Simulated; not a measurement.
System: C$_{3}$H$_{4}$, charge 0, singlet. C3H4 (SMILES C1CC=1).
B3LYP-D3(BJ)/def2-TZVP minimum from the program:
```xyz
7

C     -0.0054     0.0051     0.8609
C     -0.0002    -0.6463    -0.4958
C      0.0065     0.6404    -0.5035
H      0.9023     0.0040     1.4624
H     -0.9206     0.0134     1.4509
H     -0.0016    -1.5779    -1.0322
H      0.0147     1.5655    -1.0509
```

Wanted: enthalpy of formation at 298 K (by atomisation, with harmonic B3LYP-D3(BJ) thermal terms and the atoms' measured values of the G2/97 table; no spin-orbit terms), in kJ/mol. Radicals and triplets start from unrestricted determinants; spin-orbit coupling is neglected. CBS(X,Y): correlation extrapolated as X^-3, Hartree-Fock from the larger set (Q,5: extrapolated as (X+1)exp(-9√X)). A bracket is a step between two methods taken in the basis named. Functionals run without relativity, which enters their misses. Double hybrids freeze cores in their MP2 part. 'core' is core correlation in cc-pwCVTZ, 'X2C' scalar relativity in cc-pVTZ-DK, both at CCSD(T). For partners of very few electrons the exact lower level stands in for a higher one.

Measured: 67.9 kcal/mol, 283.9 kJ/mol (Active Thermochemical Tables 1.112 (ions: stationary electron), as tabulated in the package chemicals); atomic spin-orbit terms, which the calculations lack, would raise the computed values.

Problem. How far off this value is PBE/def2-TZVPD, in which direction, and which of these levels come nearer: r2SCAN/def2-TZVPD, B3LYP/def2-TZVPD, PBE0/def2-TZVPD, wB97M-V/def2-TZVPD, B2PLYP/def2-TZVPD, CCSD(T)/CBS(cc-pVQZ,cc-pV5Z) + core + X2C?

Solution. PBE gives 202.3 kJ/mol, 81.6 kJ/mol below it. Errors of the others: r2SCAN/def2-TZVPD -5.2; B3LYP/def2-TZVPD 15.1; PBE0/def2-TZVPD -27.4; wB97M-V/def2-TZVPD -5.3; B2PLYP/def2-TZVPD 32.3; CCSD(T)/CBS(cc-pVQZ,cc-pV5Z) + core + X2C 0.4; CCSD(T)/CBS(cc-pVQZ,cc-pV5Z) + [CCSDT(Q) - CCSD(T)]/cc-pVDZ + core + X2C -1.4 kJ/mol. Nearer than PBE: r2SCAN/def2-TZVPD, B3LYP/def2-TZVPD, PBE0/def2-TZVPD, wB97M-V/def2-TZVPD, B2PLYP/def2-TZVPD, CCSD(T)/CBS(cc-pVQZ,cc-pV5Z) + core + X2C, CCSD(T)/CBS(cc-pVQZ,cc-pV5Z) + [CCSDT(Q) - CCSD(T)]/cc-pVDZ + core + X2C.
